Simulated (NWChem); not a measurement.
A calculation on trifluoromethane (CHF3)

```xyz
5

F      0.0778    -0.6307     1.0784
C     -0.3318     0.0262     0.0000
F      0.0778    -0.6307    -1.0784
F      0.2246     1.2314     0.0000
H     -1.4316     0.1128     0.0000
```
Charge 0, spin multiplicity 1.

Everything below was run with NWChem. Structure: optimised with PBE0/def2-SVP, a minimum by its harmonic frequencies.

Symmetry labels belong to the abelian group Cs used in the runs, with the axes of the coordinates shown; states degenerate in a higher group split over its labels.

**Question.** List the lowest 6 singlet excitations that TD-PBE/def2-SVP gives, with oscillator strengths.

**Answer.** 
| state | symmetry | energy (eV) | wavelength (nm) | f |
|---|---|---|---|---|
| 1 | a" | 10.93 | 113 | 0.000 |
| 2 | a' | 11.13 | 111 | 0.164 |
| 3 | a' | 11.59 | 107 | 0.007 |
| 4 | a" | 11.59 | 107 | 0.007 |
| 5 | a" | 12.52 | 99 | 0.000 |
| 6 | a' | 12.52 | 99 | 0.000 |
